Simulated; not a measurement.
The input, for the program:

```yaml
crystal:
  periodic: [false, false, false]
  atoms:
    - {symbol: C, position_ang: [0.000000, -0.231556, 1.642911]}
    - {symbol: Si, position_ang: [0.000000, 0.419511, -0.056146]}
    - {symbol: O, position_ang: [0.000000, -0.495400, -1.281834]}
    - {symbol: H, position_ang: [0.000000, -1.066454, 2.334393]}
basis:
  gaussian: {orbitals: cc-pVDZ}
magnetization: {spin_polarized: false, initial_magnetization: 1}
correlation: {method: ccsd, electrons: outside_noble_gas}
accuracy: high
```

```sh
$ dft run in.yaml --threads 1 --pin off --events-out ev --progress --plain --max-ram 2393MiB
```

Output:

```
1050 factors; integrals over basis functions are off by at most 3.6e-9 eV
mean field evaluation 1: about -10934.3013 eV, gradient 4.3e1 eV
mean field evaluation 2: about -10934.3466 eV, gradient 4.3e1 eV
mean field evaluation 4: about -10938.8223 eV, gradient 4.2e0 eV
mean field evaluation 8: about -10938.9557 eV, gradient 1.2e0 eV
mean field evaluation 16: about -10939.0831 eV, gradient 2.6e-1 eV
mean field evaluation 32: about -10939.1769 eV, gradient 3.6e-1 eV
mean field evaluation 64: about -10939.0842 eV, gradient 2.4e-2 eV
mean field evaluation 96: about -10939.0842 eV, gradient 6.5e-8 eV
mean field evaluation 128: about -10939.4862 eV, gradient 2.5e-8 eV
mean field evaluation 160: about -10932.3966 eV, gradient 3.6e1 eV
...
mean field -10939.84334021 eV, -402.0318274606 hartree, gradient 2.2e-8 eV, S^2 0.750000; 22 other end points of the search recorded, 0 dependent functions left out
...
determinant -10939.84334021 eV, -402.0318274606 hartree, with singles and doubles -10950.57844620 eV, -402.4263353292 hartree
determinant -10939.48615789 eV, -402.0187012525 hartree, with singles and doubles -10950.18572154 eV, -402.4119029640 hartree
determinant -10939.18000994 eV, -402.0074505228 hartree, with singles and doubles -10950.90589250 eV, -402.4383687586 hartree
determinant -10939.08418393 eV, -402.0039289820 hartree, with singles and doubles -10950.67788887 eV, -402.4299897797 hartree
determinant -10939.02111343 eV, -402.0016111839 hartree, with singles and doubles -10950.93001786 eV, -402.4392553493 hartree
determinant -10938.92718174 eV, -401.9981592577 hartree, with singles and doubles -10950.63496820 eV, -402.4284124745 hartree
determinant -10938.17375661 eV, -401.9704713950 hartree, with singles and doubles -10950.22798587 eV, -402.4134561497 hartree
determinant -10938.00669906 eV, -401.9643321432 hartree, with singles and doubles -10947.98697545 eV, -402.3311005358 hartree
determinant -10937.94864567 eV, -401.9621987207 hartree, with singles and doubles -10949.01630131 eV, -402.3689275632 hartree
determinant -10937.43758867 eV, -401.9434177220 hartree, with singles and doubles -10947.21577240 eV, -402.3027593464 hartree
determinant -10939.84334021 eV, -402.0318274606 hartree, with singles and doubles -10950.62403129 eV, -402.4280105502 hartree
determinant -10939.18000994 eV, -402.0074505228 hartree, with singles and doubles -10950.92060537 eV, -402.4389094469 hartree
determinant -10939.08418393 eV, -402.0039289820 hartree, with singles and doubles -10950.69161458 eV, -402.4304941903 hartree
determinant -10939.02111343 eV, -402.0016111839 hartree, with singles and doubles -10950.93382618 eV, -402.4393953024 hartree
determinant -10938.92718174 eV, -401.9981592577 hartree, with singles and doubles -10950.55963571 eV, -402.4256440562 hartree
unrestricted determinant -10941.88217883 eV, -402.1067533979 hartree, S^2 1.8115
7 core orbitals not correlated: weight in the atoms' cores, before any rotation towards them, 1.000 or more for the frozen orbitals, at most 0.000 for the correlated occupied ones
reference -10939.02111343 eV, -402.0016111839 hartree; 8, 7 occupied and 36, 37 virtual orbitals, 1050 factors
second order -11.08389038 eV of doubles, -0.06566753 eV of singles
...
cycle  22  -11.91271392 eV  change    4.3e-9 eV  update   4.4e-9
cycle  23  -11.91271391 eV  change    1.7e-9 eV  update   4.0e-9
cycle  24  -11.91271391 eV  change    1.1e-9 eV  update   4.0e-9
cycle  25  -11.91271391 eV  change  -7.6e-10 eV  update   4.2e-9
cycle  26  -11.91271391 eV  change    1.6e-9 eV  update   3.8e-9
cycle  27  -11.91271391 eV  change    1.9e-9 eV  update   3.5e-9
cycle  28  -11.91271391 eV  change    1.4e-9 eV  update   3.1e-9
cycle  29  -11.91271391 eV  change    1.2e-9 eV  update   2.8e-9
cycle  30  -11.91271391 eV  change   -1.4e-9 eV  update   2.2e-9
cycle  31  -11.91271391 eV  change   4.3e-10 eV  update   1.2e-9
WARN: the results are in doubt because among natural orbitals full CI differs from the method by -0.226 eV
Total energy: -10950.93382734 eV, -402.4393953453 hartree
In doubt: among natural orbitals full CI differs from the method by -0.226 eV
```

The T1 diagnostic is 0.055.

Ran on 1 thread of Arm Neoverse N1, shared host: 2 min wall, 0.28 GiB peak host memory.
